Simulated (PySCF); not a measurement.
Work out the structure from these simulated measurements.

Formula: C3H3F3.

| Property | Result |
| --- | --- |
| Polarisability | 40.1 au [CAM-B3LYP/def2-SVPD] |
| UV, first state | lowest singlet excitation: 7.57 eV (164 nm, f = 0.378) [TDDFT CAM-B3LYP/def2-SVPD] |
| Dipole | 2.39 D [CAM-B3LYP/def2-SVPD] |
| XPS | C1s 291.4, C1s 293.8, C1s 296.0, F1s 693.2 (×2), F1s 693.9 eV [ΔSCF SCAN, pcX-2 on the ionised atom, pcseg-1 elsewhere, spin-free X2C] |
| Rotational structure | rotational constants A, B, C: 6.908, 2.044, 1.920 GHz [GFN2-xTB] |
| 13C NMR | chemical shifts (computed TMS as zero) by class: 163.2 (1 C), 115.2 (1 C), 115.2 (1 C) ppm [GIAO PBE0/pcSseg-1] |

The electronic properties come from PySCF, for the isolated species, density fitting. Levels stand in brackets. One conformer (not necessarily the lowest) at the GFN2-xTB geometry, without solvent, vibrations or thermal averaging. Each NMR value is the plain mean over a class of atoms that symmetry, rotation or inversion makes alike.

**Question.** What is the compound? Reason from the data.

**Answer.** Numbering: `[F:1]/[CH:2]=[CH:3]\[CH:4]([F:5])[F:6]`. Its formula, C3H3F3, gives 1 degree of unsaturation: 0 rings and 1 π bond in the structure found. 3 carbons fall into 3 classes; from least to most shielded: vinylic C–F carbon [C2] (163.2 ppm), alkene CH carbon [C3] (115.2 ppm), CHF2 carbon [C4] (115.2 ppm). The core levels belong to: C1s 291.4 eV, alkene CH carbon [C3]; C1s 293.8 eV, vinylic C–F carbon [C2]; C1s 296.0 eV, CHF2 carbon [C4]; F1s 693.2 eV, fluorine of a CF2 group [F5/F6]; F1s 693.9 eV, vinyl fluorine [F1]. The optimised geometry has point group Cs and is an asymmetric top. Structure: `F/C=C\C(F)F`. Computed isomers that give other values at the same levels: `C=CC(F)(F)F` (13C chemical shifts (computed TMS as zero) by class: 135.8 (1 C), 131.8 (1 C), 131.0 (1 C) ppm); `F/C=C/C(F)F` (rotational constant A: 8.599 GHz; this holds for the one conformer computed); `C=C(F)C(F)F` (13C chemical shifts (computed TMS as zero) by class: 173.9 (1 C), 117.6 (1 C), 103.0 (1 C) ppm). The assignments are read from this structure; whether some other isomer fits the data as well wasn't checked.

The values belong to the conformer `[F:1]/[CH:2]=[CH:3]\[CH:4]([F:5])[F:6]`: C2–C3–C4–F5 -122°.

Cost: 6 timed runs behind this (inputs of 9 atoms) took 7.9 to 56 s of wall time each (median 30 s), on one thread of Arm Neoverse N1 or Intel Xeon at 2.5 GHz (where recorded). Of these: PBE0/pcSseg-1 NMR shielding (3 runs), 7.9 to 45 s each; TDDFT CAM-B3LYP/def2-SVPD (2 runs), 30 to 31 s each. This isn't a like-for-like benchmark. Some hosts were shared with other jobs, which can slow a run.
